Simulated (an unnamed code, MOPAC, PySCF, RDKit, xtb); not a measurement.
Noncovalent pair: CH4 (SMILES C) (first 5 atoms) with C2H4 (SMILES C=C); geometry from B3LYP-D3(BJ)/def2-TZVP, rigid monomers moved along the line of their centres of mass till H2···C6 is 4.14 Å.
(charge 0, multiplicity 1):
```xyz
11

C      0.0112    -0.0139    -0.4492
H      0.5747     0.1408     0.4694
H      0.5880     0.3476    -1.2996
H     -0.1927    -1.0766    -0.5752
H     -0.9306     0.5309    -0.3922
C     -0.5269     0.0265     4.4543
C      0.4988     0.0118     5.2923
H     -0.9172    -0.8830     4.0143
H     -1.0176     0.9494     4.1699
H      0.8897     0.9222     5.7305
H      0.9902    -0.9114     5.5751
```

```csv
level,interaction energy (meV),"minus MP2/CBS(aug-cc-pVDZ, aug-cc-pVTZ) + ΔCCSD(T)/aug-cc-pVDZ",cost
MMFF94,-6.1,2.6,-
GFN-FF,-8.0,0.7,-
AM1,0.3,9.0,-
PM3,-1.1,7.6,-
PM6,-1.2,7.5,-
PM7,-13.2,-4.5,-
GFN1-xTB,-7.7,1.0,-
GFN2-xTB,-9.5,-0.8,-
HF/STO-3G (no counterpoise),-0.4,8.3,-
HF/3-21G (no counterpoise),-2.9,5.8,-
HF/6-31G*,-0.8,7.9,-
HF/6-31G* (no counterpoise),-3.1,5.6,-
HF/aug-cc-pVDZ,-0.8,7.8,-
HF/aug-cc-pVTZ,-0.8,7.9,-
PBE-D3(BJ)/def2-TZVPPD,-12.0,-3.4,×1
r2SCAN/def2-TZVPPD,-3.6,5.1,×2
r2SCAN-D3(BJ)/def2-TZVPPD,-9.0,-0.3,×2
r2SCAN-D4/def2-TZVPPD,-8.5,0.2,×2
B3LYP/3-21G (no counterpoise),-1.8,6.9,-
B3LYP/6-31G*,0.7,9.4,-
B3LYP/6-31G* (no counterpoise),-1.8,6.9,-
B3LYP/6-311+G** (no counterpoise),1.4,10.1,-
B3LYP/def2-TZVPPD,1.7,10.4,×1
B3LYP-D3(BJ)/def2-TZVPPD,-7.1,1.5,×1
B3LYP-D4/def2-TZVPPD,-6.9,1.8,×1
PBE0/def2-TZVPPD,-3.9,4.8,×2
PBE0-D3(BJ)/def2-TZVPPD,-11.2,-2.5,×2
PBE0-D4/def2-TZVPPD,-10.9,-2.2,×2
M06-2X/6-31G* (no counterpoise),-7.8,0.9,-
wB97X-V/def2-TZVPPD,-8.3,0.4,×3
wB97M-V/def2-TZVPPD,-8.6,0.1,×3
MP2/6-31G*,-4.1,4.6,-
MP2/6-31G* (no counterpoise),-6.6,2.0,-
MP2/aug-cc-pVDZ,-8.5,0.2,-
MP2/aug-cc-pVTZ,-8.8,-0.2,×1
"MP2/CBS(aug-cc-pVDZ, aug-cc-pVTZ)",-9.0,-0.3,-
SCS-MP2/aug-cc-pVDZ,-6.6,2.1,-
SCS-MP2/aug-cc-pVTZ,-6.9,1.8,-
CCSD(T)/aug-cc-pVDZ,-8.2,0.5,×8
"MP2/CBS(aug-cc-pVDZ, aug-cc-pVTZ) + ΔCCSD(T)/aug-cc-pVDZ",-8.7,0.0,×10
```

 The comparison column counts from a level with limits of its own.

The rows run from -13.2 (PM7) to 1.7 meV (B3LYP/def2-TZVPPD). In aug-cc-pVDZ the value moves HF -0.8, MP2 -8.5, CCSD(T) -8.2, a shift of -7.4 from HF to CCSD(T). From aug-cc-pVDZ to aug-cc-pVTZ MP2 changes by -0.3. The dispersion term adds -5.4 in r2SCAN-D3(BJ), -4.9 in r2SCAN-D4, -8.9 in B3LYP-D3(BJ). The 5 functionals in def2-TZVPPD without D3 or D4 span 10.3, from wB97M-V to B3LYP.

Interaction energies are E(AB) − E(A) − E(B) at the monomers' geometry in the complex; basis-set methods are counterpoise corrected. Rows marked so take none.

Cores are frozen in the correlated methods. CBS(a, b) extrapolates the correlation energy as X⁻³ and adds the Hartree–Fock energy of set b. Rows in 3-21G, 6-311+G**, 6-31G*, STO-3G carry no dispersion term and start afresh at each structure (6-31G* with six Cartesian d functions). MP2/6-31G* freezes PySCF's default core. The state reached by AM1, PM3, PM6, PM7 isn't checked; PM7 holds dispersion and hydrogen-bond terms.

Run with the unnamed code with Gaussian orbitals; MOPAC for AM1, PM3, PM6, PM7 (differences of heats of formation); PySCF for 3-21G rows, 6-311+G** rows, 6-31G* rows, STO-3G rows, the dispersion terms; RDKit for the force fields; xtb for the GFN methods.

Costs are rough ratios of core time to PBE/def2-TZVPPD (about 2.7 s over the structures, on one shared machine); a dash marks a level with no comparable run of its own.
